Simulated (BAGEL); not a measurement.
**C3H9N (propylamine): a first try and a second**

Wanted: a geometry optimisation of C3H9N (propylamine), HF/3-21G (density fitting with svp-jkfit, max step 0.05).

The calculation is run with BAGEL 1.2.2.

### 1 The molecule

The species is C3H9N (13 atoms), meant as a singlet with charge 0. As SMILES, `CCCN`. The coordinates come from a PBE0-D4/def2-TZVP relaxation. This is one conformer, not always the lowest. The run starts from this shape.

Bond lengths: C1–C2 1.519 Å, C2–C3 1.526 Å, C3–N4 1.453 Å, C1–H5 1.092 Å, C1–H6 1.094 Å, C1–H7 1.093 Å, C2–H8 1.097 Å, C2–H9 1.096 Å, C3–H10 1.096 Å, C3–H11 1.095 Å, N4–H12 1.013 Å, N4–H13 1.012 Å. Some angles: C1–C2–C3 113.6°, C2–C3–N4 116.6°, C1–C2–H8 109.8°, C1–C2–H9 109.6°, C3–C2–H8 108.9°, C3–C2–H9 108.5°, C2–C1–H5 111.5°, C2–C1–H6 111.0°, C2–C1–H7 111.6°, C2–C3–H10 109.2°.

### 2 First attempt

input.json

```json
{ "bagel": [

{
  "title": "molecule",
  "basis": "6-311g**",
  "df_basis": "svp-jkfit",
  "angstrom": true,
  "finite_nucleus": true,
  "geometry": [
    { "atom": "C", "xyz": [   -1.377900,    0.221800,    0.509700 ] },
    { "atom": "C", "xyz": [   -0.298300,   -0.788700,    0.163000 ] },
    { "atom": "C", "xyz": [    1.099100,   -0.182300,    0.067600 ] },
    { "atom": "N", "xyz": [    1.304000,    0.822500,   -0.961500 ] },
    { "atom": "H", "xyz": [   -2.359000,   -0.251500,    0.588100 ] },
    { "atom": "H", "xyz": [   -1.167200,    0.709300,    1.466500 ] },
    { "atom": "H", "xyz": [   -1.456900,    1.003200,   -0.251000 ] },
    { "atom": "H", "xyz": [   -0.539700,   -1.277600,   -0.788900 ] },
    { "atom": "H", "xyz": [   -0.282600,   -1.582700,    0.918600 ] },
    { "atom": "H", "xyz": [    1.361700,    0.270300,    1.030600 ] },
    { "atom": "H", "xyz": [    1.826800,   -0.983100,   -0.098000 ] },
    { "atom": "H", "xyz": [    1.066200,    0.451400,   -1.873800 ] },
    { "atom": "H", "xyz": [    0.709100,    1.626300,   -0.805800 ] }
  ]
},
{
  "title": "optimize",
  "opttype": "energy",
  "internal": false,
  "maxstep": 0.05,
  "maxiter": 40,
  "method": [
    {
      "title": "hf"
    }
  ]
}

]}
```

Command:

```console
$ BAGEL_NUM_THREADS=1 BAGEL input.json > input.out
```

Log:

```text
* using 1 threads per process

  ===============================================================
  ===============================================================

  ERROR: EXCEPTION RAISED:  6-311g** cannot be opened. Please see if the file is in <basis library>.
  You can also specify the full path to the basis file.
```

Run time: 0.16 s. Hardware: 1 thread of Arm Neoverse V2, shared host.

### 3 What went wrong

The program refused the input.

The telling line is `ERROR: EXCEPTION RAISED:  6-311g** cannot be opened. Please see if the file is in <basis library>.`. The fault: the input names a basis that the program doesn't know.

### 4 Second attempt

input.json: that of step 2 with these lines changed.

```diff
@@ -4,6 +4,6 @@
   "title": "molecule",
-  "basis": "6-311g**",
+  "basis": "3-21g",
   "df_basis": "svp-jkfit",
-  "angstrom": true,
-  "finite_nucleus": true,
+  "angstrom": "true",
+  "finite_nucleus": "true",
   "geometry": [
@@ -26,4 +26,3 @@
   "title": "optimize",
-  "opttype": "energy",
-  "internal": false,
+  "internal": "false",
   "maxstep": 0.05,
```

Command:

```console
$ BAGEL_NUM_THREADS=1 BAGEL input.json > input.out
```

Log:

```text
* using 1 threads per process

  ===============================================================
  ===============================================================

  *** Geometry ***

  { "atom" : "C", "xyz" : [     -2.603854,      0.419141,      0.963193 ] },
  { "atom" : "C", "xyz" : [     -0.563705,     -1.490427,      0.308025 ] },
  { "atom" : "C", "xyz" : [      2.076998,     -0.344497,      0.127745 ] },
[... 9 lines of this table left out ...]
  { "atom" : "H", "xyz" : [      1.340005,      3.073262,     -1.522741 ] },

  Number of auxiliary basis functions:      464

  Since a DF basis is specified, we compute 2- and 3-index integrals:
    o Being stored without compression. Storage requirement is 0.011 GB

  Number of basis functions:       54
  Number of electrons      :       34

    * METHOD: MOLECULE                             0.15

[... 15 lines left out ...]
    * SCF iteration converged.
[... 1 line left out ...]
    * Permanent dipole moment:
[... 58 lines left out ...]
  === Convergence status ===

                         Maximum     Tolerance   Converged?
  * Gradient            0.021190      0.000300           No
  * Displacement        0.020666      0.001200           No
  * Energy change    -172.321166      0.000001           No

  *** Geometry optimization started ***
     iter         energy               grad rms       time

      1       -172.32116553          0.00820923        1.33
      2       -172.32268183          0.00229249        1.31
      3       -172.32294159          0.00152521        1.32
[... 13 lines of this table left out ...]
     17       -172.32356710          0.00010278        1.31

  *** Geometry ***

  { "atom" : "C", "xyz" : [     -2.607049,      0.419532,      0.964395 ] },
  { "atom" : "C", "xyz" : [     -0.561869,     -1.544546,      0.310972 ] },
  { "atom" : "C", "xyz" : [      2.095306,     -0.349078,      0.147023 ] },
[... 9 lines of this table left out ...]
  { "atom" : "H", "xyz" : [      1.457270,      3.189251,     -1.509950 ] },

    * METHOD: OPTIMIZE                            22.27

  ===============================================================
```

Run time: 23 s. Hardware: 1 thread of Arm Neoverse V2, shared host.

Step by step:

```tsv
step	energy from the first frame kept (eV)	largest force (eV/Å)
0	0.0000	1.5450
1	-0.0413	0.3610
2	-0.0483	0.2911
3	-0.0566	0.1202
4	-0.0595	0.1038
5	-0.0615	0.0820
6	-0.0626	0.0900
7	-0.0634	0.1470
8	-0.0638	0.0590
9	-0.0643	0.0653
10	-0.0645	0.0500
11	-0.0648	0.0563
12	-0.0618	0.2402
13	-0.0648	0.0793
14	-0.0652	0.0195
15	-0.0653	0.0189
16	-0.0653	0.0158
```

After the run. Bond lengths: C1–C2 1.540 Å, C2–C3 1.544 Å, C3–N4 1.470 Å, C1–H5 1.084 Å, C1–H6 1.086 Å, C1–H7 1.084 Å, C2–H8 1.086 Å, C2–H9 1.086 Å, C3–H10 1.084 Å, C3–H11 1.083 Å, N4–H12 1.004 Å, N4–H13 1.003 Å. Some angles: C1–C2–C3 112.1°, C2–C3–N4 115.2°, C1–C2–H8 109.5°, C1–C2–H9 109.7°, C3–C2–H8 109.1°, C3–C2–H9 108.9°, C2–C1–H5 111.3°, C2–C1–H6 110.5°, C2–C1–H7 110.5°, C2–C3–H10 109.2°.

### 5 Results

At HF/3-21G (density fitting with svp-jkfit, max step 0.05):

```
               quantity          value
total energy at the end  -172.32357 Eh
```

The optimisation took 17 steps and changed the energy by -0.065 eV.
